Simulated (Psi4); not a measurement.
C2H5O, doublet, at a GFN2-xTB geometry. Base run: R2SCAN/aug-cc-pVDZ (Psi4).

Geometry (Å):
```xyz
8

C      1.1719    -0.1386     0.2334
C     -0.3436    -0.3111     0.1540
O     -1.0305     0.5890    -0.5006
H      1.6208    -0.9488     0.8014
H      1.5952    -0.1238    -0.7686
H      1.4116     0.8102     0.7085
H     -0.7664    -0.4213     1.1883
H     -0.5876    -1.3302    -0.2492
```
Charge 0, spin multiplicity 2.
Orbitals are unrestricted.
All else is at Psi4's defaults (density fitting).
Base energy -154.30008 Eh.

Each row names what was changed in the base input (with any setting that the change needs).

```tsv
change	ΔE vs base (kcal/mol)	<S^2>	SCF cycles	dipole (D)	outcome
base	0.000	0.756	10	2.11	converged
charge = 1; multiplicity = 1	-	-	-	-	cut at the time limit
charge = -1; multiplicity = 1	-32.43	0.000	10	-	converged
charge = 1; multiplicity = 3	229.1	2.012	10	-	converged
charge = 0; multiplicity = 6	?	?	15	?	converged
charge = 2; multiplicity = 2	674.1	1.292	16	-	converged
charge = 0; multiplicity = 4	146.3	3.762	11	3.91	converged
```

Problem. Complete the blanks.

Solution. 
- charge = 0; multiplicity = 6, ΔE vs base (kcal/mol): 393.8
- charge = 0; multiplicity = 6, <S^2>: 8.765
- charge = 0; multiplicity = 6, dipole (D): 0.69

Open shells are given as the SCF converged; they aren't shown to be the lowest states, and a large step between rows can be another state.

All states are at the same geometry, so the differences are vertical. Another spin state of an ion may lie lower. Anions depend strongly on diffuse functions, and one that lies above the neutral species isn't bound at this level. A row whose <S^2> is well above S(S+1) is a mixture of spin states.
